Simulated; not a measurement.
Consider vertical spin-state energies of C3H3NO, SMILES C#COC=N (the DFT code, driven from Python).

The script reads `c3h3no.xyz`:
```text
8

C    -0.08670    1.17790    1.58380
C     0.43060    0.52670    0.77350
O     1.05270   -0.23210   -0.11320
C     0.45100   -0.86300   -1.06530
N    -0.89400   -0.84290   -1.26280
H    -0.63450    1.85530    2.28160
H     1.07670   -1.45980   -1.69990
H    -1.30370   -0.21920   -0.55360
```

`spin_c3h3no.py`:
```python
# -*- coding: utf-8 -*-
import dft as az

c3h3no = az.Crystal.molecule_from_extxyz("c3h3no.xyz")

model = (
    c3h3no.calculation()
    .basis(gaussian="def2-SVP")
    .functional("PBE", dispersion="d4")
)
found = {}
for unpaired in [0, 2]:
    data = model.spin("collinear", total=unpaired).run().report
    s = unpaired / 2
    found[unpaired] = data["free_energy_ev"]
    print(f"2S+1 = {unpaired + 1}: E = {found[unpaired]:.5f} eV, <S^2> = {abs(data['mean_field']['state']['spin_squared']):.3f} (pure state {s * (s + 1):.2f})")
lowest = min(found, key=found.get)
for unpaired, e in found.items():
    print(f"multiplicity {unpaired + 1}: {96.485332 * (e - found[lowest]):.1f} kJ/mol above the lowest")
```

Which spin state is lowest at this geometry, and how far above lie the others?

In order: multiplicity 1 (+0.00 eV) and multiplicity 3 (+4.13 eV), all at the one geometry.

What the script printed:

Running `python spin_c3h3no.py` prints:
```text
2S+1 = 1: E = -6680.25680 eV, <S^2> = 0.000 (pure state 0.00)
2S+1 = 3: E = -6676.12648 eV, <S^2> = 2.005 (pure state 2.00)
multiplicity 1: 0.0 kJ/mol above the lowest
multiplicity 3: 398.5 kJ/mol above the lowest
```

Notes:
- Total energies depend on the basis set; only differences at equal settings carry meaning.
- The geometry is a force-field or estimated start, not a minimum of this method, and the basis set is short of its limit. All parts are taken at fixed geometry, without zero-point energy.
- Wall time of the script: 8.5 s on 1 thread of Arm Neoverse V2 (shared host), peak memory 0.2 GiB.
